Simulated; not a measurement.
## How far each method lies from UCCSDT(Q) for GeC⁺, quartet

Geometry: a PBE0/def2-TZVP stationary point for this spin.

```xyz
2

Ge    0.0000    0.0000    0.0000
C     0.0000    0.0000    1.9104
```

Basis cc-pVTZ. Correlated methods freeze the noble-gas cores and the filled d shells of p-block atoms, which leaves 7 electrons in 58 orbitals. Prefix R: restricted or restricted open-shell reference; prefix U: unrestricted. Active spaces: valence = (7e, 8o) chosen from the atoms' valence shells. No spin–orbit coupling is included, and no scalar relativity.

Full CI isn't at hand for all of this; UCCSDT(Q) serves as the reference, and is uncertain by about the last step of the cluster series. The frozen core follows each run's orbitals, which can shift R against U totals by a few meV for light atoms and by up to 0.1 eV past Ca.

The UHF ⟨S²⟩ is 3.754 and the T1 diagnostic (RCCSD) is 0.0539. The largest doubles amplitude (RCCSD) is 0.078 and the T1 diagnostic (UCCSD) is 0.0522.

| level | E − E(UCCSDT(Q)) (kJ/mol) | share of correlation (%) | wall time |
| --- | --- | --- | --- |
| UHF | 458.2 | 0.92 | – |
| UMP2 | 107.5 | 76.75 | – |
| UCCSD | 28.1 | 93.91 | – |
| UCCSD(T) | 6.5 | 98.59 | 8 s |
| UCCSDT | 1.6 | 99.66 | – |

The correlation energy at UCCSDT(Q), counted from RHF, is -4.792 eV. That run took 36 s on 1 thread of Arm Neoverse V2, shared host.

Run but not shown, since their state or frozen core can't be matched to the reference's or they repeat it: RHF, RMP2, CISD, RCCSD, RCCSD(T), BCCD(T), RCCSDT, RCCSDT(Q), CASSCF (valence space), NEVPT2 (valence space), MRCISD (valence space), MRCISD+Q (valence space).

Times hold each run's SCF and search for its determinant on a shared host, so for small cases they say little of a method's own cost; they ran on 1 thread of Arm Neoverse V2.

Natural occupations of CASSCF (valence space) about the gap: 1.973 1.922 1.013 0.980 0.980 0.051 0.051 0.030; effectively unpaired electrons, Σ n²(2−n)², 3.05.
